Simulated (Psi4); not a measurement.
**U-wB97X/6-311+G(d,p) run of CH5OSi (SMILES CO[SiH2])**

Aim: the vertical doublet–quartet gap of CH5OSi at U-wB97X/6-311+G**, from 2 runs. 

Program for the calculation: Psi4 1.11.

1 further run of the same task is left out (set aside as unsound or not needed).

## (1) The structure to begin with

The species is CH5OSi (8 atoms), meant as a doublet with charge 0. SMILES: `CO[SiH2]`. The coordinates come from a PBE0-D4/def2-TZVP relaxation. This is one conformer, not always the lowest.

Bond lengths: C1–O2 1.409 Å, O2–Si3 1.645 Å, C1–H4 1.091 Å, C1–H5 1.096 Å, C1–H6 1.095 Å, Si3–H7 1.488 Å, Si3–H8 1.499 Å. Angles: C1–O2–Si3 123.9°, O2–C1–H4 108.2°, O2–C1–H5 111.7°, O2–C1–H6 111.1°, O2–Si3–H7 105.9°, O2–Si3–H8 109.8°, H4–C1–H5 108.6°, H4–C1–H6 108.6°, H5–C1–H6 108.7°, H7–Si3–H8 111.1°.

## (2) A single-point energy at U-wB97X/6-311+G(d,p)

File ch5osi.xyz:

```xyz
8
CH5OSi
C     -0.271800     1.080800     0.340700
O     -0.195600     0.114500    -0.681700
Si    -0.003400    -1.496100    -0.407900
H     -0.113000     2.063100    -0.106900
H      0.493600     0.918800     1.108600
H     -1.256300     1.070300     0.819300
H      0.350800    -2.094700    -1.723600
H      1.087900    -1.713800     0.595800
```

File calc.py:

```python
import psi4

psi4.set_memory('1600 MB')
psi4.set_num_threads(1)
psi4.core.set_output_file('output.dat', False)

with open('ch5osi.xyz') as f:
    atoms = ''.join(f.readlines()[2:])
geom = psi4.geometry('0 2\n' + atoms + 'symmetry c1\nno_reorient\nno_com')

psi4.set_options({
    'basis': '6-311+G**',
    'reference': 'uks',
    'puream': True,
    'e_convergence': 1e-09,
    'd_convergence': 1e-08,
    'scf_type': 'pk',
    'dft_radial_points': 99,
    'dft_spherical_points': 590,
    'maxiter': 200,
})

e = psi4.energy('wb97x')
print(f'wb97x energy: {e:.10f} Eh')
```

Started as:

```
$ python calc.py
```

output.dat:

```text
[...]
  Running in c1 symmetry.
[...]
  Nuclear repulsion =  109.472985545356423
[...]
  Multiplicity = 2
[...]
  Nalpha       = 17
  Nbeta        = 16
[...]
    Number of basis functions: 104
[...]
   @UKS iter   1:  -405.64355451373325   -5.53956e-01   6.02254e-03 DIIS/ADIIS
[...]
   @UKS iter  13:  -405.79586022594287   -5.91172e-12   3.85619e-09 DIIS
[...]
   @S^2 Observed:                7.519360939E-01
[...]
    Orbital Energies [Eh]
    ---------------------
    Alpha Occupied:
       1A    -66.126835     2A    -19.202960     3A    -10.310995
       4A     -5.395295     5A     -3.753491     6A     -3.751619
       7A     -3.749148     8A     -1.157822     9A     -0.824928
      10A     -0.667011    11A     -0.578877    12A     -0.573484
      13A     -0.555864    14A     -0.461811    15A     -0.437756
      16A     -0.417401    17A     -0.294690
    Alpha Virtual:
      18A      0.063634    19A      0.068252    20A      0.085451
      21A      0.090292    22A      0.097257    23A      0.119264
      24A      0.125502    25A      0.137619    26A      0.155440
[...]
  @UKS Final Energy:  -405.79586022594287
   => Energetics <=
    Nuclear Repulsion Energy =            109.4729855453564227
    One-Electron Energy =                -776.3965344752236888
    Two-Electron Energy =                 287.9200001044254691
    DFT Exchange-Correlation Energy =     -26.7923114005011094
    Empirical Dispersion Energy =           0.0000000000000000
    VV10 Nonlocal Energy =                  0.0000000000000000
    Total Energy =                       -405.7958602259428744
[...]
 Multipole Moments:
 ------------------------------------------------------------------------------------
     Multipole            Electronic (a.u.)      Nuclear  (a.u.)        Total (a.u.)
 ------------------------------------------------------------------------------------
 L = 1.  Multiply by 2.5417464519 to convert [e a0] to [Debye]
 Dipole X            :          5.0576557           -5.0648440           -0.0071882
 Dipole Y            :         25.3273560          -25.1350582            0.1922978
 Dipole Z            :         16.4172525          -15.9243441            0.4929084
 Magnitude           :                                                    0.5291397
[...]
```

The script printed:

```text
wb97x energy: -405.7958602259 Eh
```

It took 23 s on 1 thread of AMD EPYC 9R45 (Zen 5), shared host; peak memory 0.79 GiB.

## (3) The quartet: energy and gradient at U-wB97X/6-311+G(d,p)

File job.inp:

```
memory 1.6 GB

molecule mol {
  0 4
  C
  O 1 R2
  Si 2 R3 1 A3
  H 1 R4 2 A4 3 D4
  H 1 R5 4 A5 2 D5
  H 1 R6 4 A6 5 D6
  H 3 R7 2 A7 1 D7
  H 3 R8 7 A8 2 D8

  R2 = 1.408845
  R3 = 1.644974
  A3 = 123.85395
  R4 = 1.09109
  A4 = 108.17473
  D4 = 164.14075
  R5 = 1.096244
  A5 = 108.58947
  D5 = 121.36005
  R6 = 1.094718
  A6 = 108.59482
  D6 = 118.01067
  R7 = 1.488236
  A7 = 105.9307
  D7 = -166.78305
  R8 = 1.49858
  A8 = 111.12299
  D8 = -119.2082
  units angstrom
  symmetry c1
  no_reorient
  no_com
}

set {
  reference uks
  puream true
  e_convergence 1e-09
  d_convergence 1e-08
  scf_type pk
  dft_radial_points 99
  dft_spherical_points 590
  maxiter 200
}

gradient('wb97x/6-311+G**')
```

Started as:

```
$ psi4 job.inp job.out -n 1
```

job.out (excerpt; [...] marks lines left out):

```text
[...]
  Running in c1 symmetry.
[...]
  Nuclear repulsion =  109.472986338292316
[...]
  Multiplicity = 4
[...]
  Nalpha       = 18
  Nbeta        = 15
[...]
    Number of basis functions: 104
[...]
   @UKS iter   1:  -405.23550012712491   -1.45902e-01   7.17004e-03 ADIIS/DIIS
[...]
   @UKS iter  27:  -405.51979597636767   -4.88853e-12   5.88027e-09 DIIS
[...]
   @S^2 Observed:                3.757029607E+00
[...]
  @UKS Final Energy:  -405.51979597636767
   => Energetics <=
    Nuclear Repulsion Energy =            109.4729863382923156
    One-Electron Energy =                -774.6399574964868862
    Two-Electron Energy =                 286.3541401076506645
    DFT Exchange-Correlation Energy =     -26.7069649258238186
    Empirical Dispersion Energy =           0.0000000000000000
    VV10 Nonlocal Energy =                  0.0000000000000000
    Total Energy =                       -405.5197959763676749
[...]
 Multipole Moments:
 ------------------------------------------------------------------------------------
     Multipole            Electronic (a.u.)      Nuclear  (a.u.)        Total (a.u.)
 ------------------------------------------------------------------------------------
 L = 1.  Multiply by 2.5417464519 to convert [e a0] to [Debye]
 Dipole X            :          1.1025811           -1.1681279           -0.0655469
 Dipole Y            :          0.4875409            0.1586106            0.6461515
 Dipole Z            :          1.3187088           -2.9478318           -1.6291230
 Magnitude           :                                                    1.7538101
[...]
  -Total Gradient:
     Atom            X                  Y                   Z
    ------   -----------------  -----------------  -----------------
       1       -0.006781168018    -0.031636229862     0.019978398026
       2        0.025209341255    -0.080143398099     0.066634865170
       3       -0.017776086157     0.107633512508    -0.079025080918
       4        0.000233192661    -0.000206377870    -0.003797652637
       5       -0.001637331591     0.007855021243    -0.007210273252
       6       -0.003597127705     0.009008179262    -0.002306366761
       7       -0.002100736710    -0.004073615227     0.002653359678
       8        0.006508000842    -0.008482525398     0.002987049633
[...]
```

Run time: 48 s. Hardware: 1 thread of AMD EPYC 9R45 (Zen 5), shared host; peak memory 0.79 GiB.

## (4) What came out

Level: U-wB97X/6-311+G**.

```
                                        quantity          value
                           doublet: total energy  -405.79586 Eh
                          doublet: dipole moment         1.34 D
     doublet: HOMO energy (highest over α and β)       -8.02 eV
      doublet: LUMO energy (lowest over α and β)       -0.67 eV
                                   doublet: ⟨S²⟩          0.752
                           quartet: total energy  -405.51980 Eh
                          quartet: dipole moment         4.46 D
     quartet: HOMO energy (highest over α and β)       -3.68 eV
                                   quartet: ⟨S²⟩          3.757
               quartet: largest force on an atom     6.927 eV/Å
vertical energy of the quartet above the doublet       7.512 eV
```

What this shows: At this shape the quartet lies 7.51 eV (725 kJ/mol) above the doublet.
